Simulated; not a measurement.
Input for the program: R-PBE/def2-TZVPPD on C2H6 (SMILES CC) with ghost functions, monomers drawn apart or pushed together. Files ending in .json are basis or fitting sets from the Basis Set Exchange.

Input:
```yaml
crystal:
  periodic: [false, false, false]
  atoms:
    - {symbol: C, position_ang: [-0.21077025, -0.56457721, 4.87015404]}
    - {symbol: C, position_ang: [0.23676619, 0.80126308, 5.38257683]}
    - {symbol: H, position_ang: [-0.44860618, -1.24193160, 5.69266073]}
    - {symbol: H, position_ang: [0.56945200, -1.04219494, 4.27331570]}
    - {symbol: H, position_ang: [-1.10536639, -0.48447065, 4.24858089]}
    - {symbol: H, position_ang: [-0.54359825, 1.27318828, 5.98278553]}
    - {symbol: H, position_ang: [0.47418610, 1.47509329, 4.55783330]}
    - {symbol: H, position_ang: [1.12734290, 0.71604590, 6.00829893]}
basis:
  gaussian:
    orbitals: def2-TZVPPD.json
    ghost_atoms:
      - {symbol: O, position_ang: [0.37156839, 0.92968938, 0.38385986]}
      - {symbol: C, position_ang: [-0.01396512, -0.13057827, 0.11522625]}
      - {symbol: O, position_ang: [-0.39888459, -1.18956670, -0.15788720]}
hamiltonian:
  xc: {name: PBE}
scf: {lower_state_search: off}
```

It printed:

```
WARN dft: RAYON_NUM_THREADS=2 ignored (pool sized by the plan → 2); use --threads N
Functional definition: PBE
these checks for a lower state are left out or cut short: stability, starts, cluster_reference, orbital_swaps, neighbouring_geometries, increment
integrals: 0.18 GiB planned
1222 factors; their error is unknown
mean field: 1.45 GiB planned
mean field evaluation 1: about -2158.6495 eV, gradient 6.8e1 eV
mean field evaluation 2: about -2138.7770 eV, gradient 1.0e2 eV
mean field evaluation 4: about -2169.6597 eV, gradient 2.0e0 eV
mean field evaluation 8: about -2169.6718 eV, gradient 4.4e-2 eV
mean field evaluation 16: about -2169.6404 eV, gradient 3.3e-5 eV
mean field -2169.64036251 eV, -79.7328126871 hartree, gradient 2.5e-6 eV, S^2 0.000000; 0 other end points of the search recorded, 0 dependent functions left out
reference -2169.64040416 eV, -79.7328142176 hartree; 9, 9 occupied and 284, 284 virtual orbitals, 1222 factors
Total energy: -2169.64040416 eV, -79.7328142176 hartree
Checks for a lower state left out: stability, starts, cluster_reference, orbital_swaps, neighbouring_geometries, increment
```

The calculation finished and met its thresholds.

Cost: around 4 core-seconds (rough).
